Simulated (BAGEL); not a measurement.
**C2H2NO (SMILES C=N[C]=O) at ROHF/6-31G(d) (density fitting with qzvpp-jkfit, spherical functions)**

What is the energy change on altering one bond length of C2H2NO at ROHF/6-31G* (density fitting with qzvpp-jkfit, spherical functions)? 

The results are computed with BAGEL 1.2.2.

2 further runs of the same task are left out: 2 set aside as unsound or not needed.

**1. The molecule**

C2H2NO: 6 atoms, total charge 0, spin state doublet. As SMILES, `C=N[C]=O`. Geometry: relaxed at GFN2-xTB.

Bond lengths: C1–N2 1.319 Å, N2–C3 1.199 Å, C3–O4 1.165 Å, C1–H5 1.075 Å, C1–H6 1.072 Å. Angles: C1–N2–C3 151.0°, N2–C3–O4 169.6°, N2–C1–H5 121.5°, N2–C1–H6 117.0°, H5–C1–H6 121.5°.

**2. A single-point energy at ROHF/6-31G(d) (density fitting with qzvpp-jkfit, spherical functions)**

input.json reads:

```json
{ "bagel": [

{
  "title": "molecule",
  "basis": "6-31gs.json",
  "df_basis": "qzvpp-jkfit",
  "angstrom": true,
  "geometry": [
    { "atom": "C", "xyz": [      -0.324930,       0.989840,       0.115090 ] },
    { "atom": "N", "xyz": [       0.143300,      -0.231710,       0.279870 ] },
    { "atom": "C", "xyz": [       0.429890,      -1.312090,      -0.153750 ] },
    { "atom": "O", "xyz": [       0.767450,      -2.404910,      -0.377310 ] },
    { "atom": "H", "xyz": [      -0.657980,       1.339070,      -0.845860 ] },
    { "atom": "H", "xyz": [      -0.357730,       1.619800,       0.981960 ] }
  ]
},

{
  "title": "rohf",
  "nopen": 1
},

{
  "title": "print",
  "file": "orbitals.molden",
  "orbitals": true
}

]}
```

The basis set 6-31G* is read from a file made from the Basis Set Exchange's data (not shown).

Command:

```bash
$ BAGEL_NUM_THREADS=1 BAGEL input.json > input.out
```

Output:

```text
* using 1 threads per process

  ===============================================================
  ===============================================================

  *** Geometry ***

  { "atom" : "C", "xyz" : [     -0.614029,      1.870527,      0.217489 ] },
  { "atom" : "N", "xyz" : [      0.270798,     -0.437868,      0.528878 ] },
  { "atom" : "C", "xyz" : [      0.812374,     -2.479491,     -0.290545 ] },
  { "atom" : "O", "xyz" : [      1.450270,     -4.544621,     -0.713013 ] },
  { "atom" : "H", "xyz" : [     -1.243402,      2.530476,     -1.598444 ] },
  { "atom" : "H", "xyz" : [     -0.676012,      3.060978,      1.855635 ] },

  Number of auxiliary basis functions:      340

  Since a DF basis is specified, we compute 2- and 3-index integrals:
    o Being stored without compression. Storage requirement is 0.010 GB

  Number of basis functions:       60
  Number of electrons      :       29

    * METHOD: MOLECULE                             0.09

  *** Open-shell HF ***

  === Nuclear Repulsion ===
    98.4966331451

      * DIIS with orbital gradients will be used.

  === ROHF iteration (6-31gs.json) ===
      0       -206.00115731          0.04832824           0.04
      1       -206.09621149          0.03301778           0.04
      2       -206.12515061          0.02332231           0.04
      3       -206.15361296          0.00203563           0.04
      4       -206.15416407          0.00114834           0.04
      5       -206.15446170          0.00048073           0.04
      6       -206.15457552          0.00018226           0.04
      7       -206.15465486          0.00008401           0.04
      8       -206.15466762          0.00001339           0.04
      9       -206.15468170          0.00000499           0.04
     10       -206.15468250          0.00000288           0.04
     11       -206.15468233          0.00000070           0.04
     12       -206.15468241          0.00000041           0.04
     13       -206.15468246          0.00000022           0.04
     14       -206.15468247          0.00000008           0.04
     15       -206.15468249          0.00000003           0.04
     16       -206.15468249          0.00000001           0.04
     17       -206.15468250          0.00000001           0.04
    * SCF iteration converged.

    * S^2 (ROHF) is 0.7500

    * Permanent dipole moment:
           (    0.363889,    -0.953216,     0.122625) a.u.

    * METHOD: ROHF                                 0.76

    * METHOD: PRINT                                0.01

  ===============================================================
```

Wall time 1 s (1 thread of Arm Neoverse V2, shared host); peak memory 0.081 GiB.

**3. The distorted shape**

calc.json reads:

```json
{ "bagel" : [

{
  "title" : "molecule",
  "basis" : "6-31gs.json",
  "df_basis" : "qzvpp-jkfit",
  "angstrom" : true,
  "geometry" : [
    { "atom" : "C", "xyz" : [      -0.058481,       0.710447,       0.883875 ] },
    { "atom" : "N", "xyz" : [       0.409749,      -0.511103,       1.048655 ] },
    { "atom" : "C", "xyz" : [       0.696339,      -1.591483,       0.615035 ] },
    { "atom" : "O", "xyz" : [       1.033899,      -2.684303,       0.391475 ] },
    { "atom" : "H", "xyz" : [      -0.657980,       1.339070,      -0.845860 ] },
    { "atom" : "H", "xyz" : [      -0.091281,       1.340407,       1.750745 ] }
  ]
},

{ "title" : "rohf", "nopen" : 1 },

{ "title" : "print", "file" : "orbitals.molden", "orbitals" : true }

]}
```

The basis set 6-31G* is read from a file made from the Basis Set Exchange's data (not shown).

Command:

```bash
$ BAGEL_NUM_THREADS=1 BAGEL calc.json > calc.out
```

Output:

```text
* using 1 threads per process

  ===============================================================
  ===============================================================

  *** Geometry ***

  { "atom" : "C", "xyz" : [     -0.110513,      1.342550,      1.670282 ] },
  { "atom" : "N", "xyz" : [      0.774313,     -0.965845,      1.981671 ] },
  { "atom" : "C", "xyz" : [      1.315890,     -3.007467,      1.162248 ] },
  { "atom" : "O", "xyz" : [      1.953786,     -5.072598,      0.739781 ] },
  { "atom" : "H", "xyz" : [     -1.243402,      2.530476,     -1.598444 ] },
  { "atom" : "H", "xyz" : [     -0.172496,      2.533002,      3.308429 ] },

  Number of auxiliary basis functions:      340

  Since a DF basis is specified, we compute 2- and 3-index integrals:
    o Being stored without compression. Storage requirement is 0.010 GB

  Number of basis functions:       60
  Number of electrons      :       29

    * METHOD: MOLECULE                             0.09

  *** Open-shell HF ***

  === Nuclear Repulsion ===
    96.3302937854

      * DIIS with orbital gradients will be used.

  === ROHF iteration (6-31gs.json) ===
      0       -205.83526767          0.04776531           0.04
      1       -205.94037742          0.03310252           0.04
      2       -205.97176968          0.02358887           0.04
      3       -206.00154202          0.00236562           0.04
      4       -206.00238986          0.00129394           0.04
      5       -206.00282134          0.00057451           0.04
      6       -206.00298617          0.00024241           0.04
      7       -206.00306854          0.00013103           0.04
      8       -206.00308041          0.00002780           0.04
      9       -206.00310463          0.00001135           0.04
     10       -206.00310806          0.00000473           0.04
     11       -206.00310758          0.00000111           0.04
     12       -206.00310770          0.00000056           0.04
     13       -206.00310773          0.00000041           0.04
     14       -206.00310775          0.00000032           0.04
     15       -206.00310775          0.00000026           0.04
     16       -206.00310776          0.00000020           0.04
     17       -206.00310776          0.00000013           0.04
     18       -206.00310778          0.00000008           0.04
     19       -206.00310778          0.00000004           0.04
     20       -206.00310778          0.00000002           0.04
     21       -206.00310777          0.00000001           0.04
     22       -206.00310777          0.00000001           0.04
    * SCF iteration converged.

    * S^2 (ROHF) is 0.7500

    * Permanent dipole moment:
           (    0.191849,    -0.649356,    -0.172585) a.u.

    * METHOD: ROHF                                 0.97

    * METHOD: PRINT                                0.01

  ===============================================================
```

Wall time 1.2 s (1 thread of Arm Neoverse V2, shared host); peak memory 0.081 GiB.

**4. Results**

Level: ROHF/6-31G* (density fitting with qzvpp-jkfit, spherical functions).

```
                                                         quantity          value
                                        first shape: total energy  -206.15468 Eh
                                       first shape: dipole moment         2.61 D
                                                first shape: ⟨S²⟩          0.750
                                    distorted shape: total energy  -206.00311 Eh
                                   distorted shape: dipole moment         1.78 D
                                            distorted shape: ⟨S²⟩          0.750
energy change with the C1–H5 bond stretched from 1.075 to 1.936 Å       4.125 eV
```

What this shows: With the C1–H5 bond stretched from 1.075 to 1.936 Å the energy rises by 4.12 eV (95 kcal/mol). The first shape isn't relaxed at this level, so the change isn't measured from a minimum.
